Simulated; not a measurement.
C₂H₆FNO, SMILES `COC(N)F`. Total charge 0; spin multiplicity 1.

```xyz
11

C    -0.647   -1.228   -0.945
O     0.438   -0.478   -0.442
C     0.092    0.442    0.503
N     1.263    1.022    1.005
F    -0.763    1.396   -0.095
H    -1.182   -1.734   -0.131
H    -1.347   -0.595   -1.496
H    -0.227   -1.976   -1.614
H    -0.518    0.011    1.309
H     1.053    1.766    1.655
H     1.838    1.374    0.250
```

What are the harmonic wavenumbers in cm⁻¹ at PBE0-D4/def2-TZVP (finite differences of forces, unscaled)? (An estimate is asked.)

The program gave: 116, 184, 254, 328, 432, 557, 606, 790, 925, 967, 1143, 1178, 1188, 1248, 1321, 1363, 1438, 1482, 1490, 1506, 1648, 3023, 3036, 3103, 3159, 3552, 3650.

Is this a minimum?

Yes, all 27 modes are real.

Give the ideal-gas thermochemistry at 298.15 K and 1 bar (rigid rotor, harmonic oscillator; point group C1, symmetry number 1).

Zero-point energy 237.4 kJ/mol; H(298) − E = 255.3 kJ/mol; entropy 315.8 J/(mol·K), of which translation 163.4, rotation 106.5, vibration 45.9; G(298) − E = 161.2 kJ/mol.

Rotational constants (cm⁻¹)?

0.2971, 0.1374, 0.1026.

Wall-clock times of runs on this molecule (11 atoms): PBE0-D4/def2-TZVP relaxation, 21 s; PBE0-D4/def2-TZVP vibrational analysis, 1.8 min. They ran on 4 threads of Arm Neoverse V1. The hosts were shared, and the program was a development build.
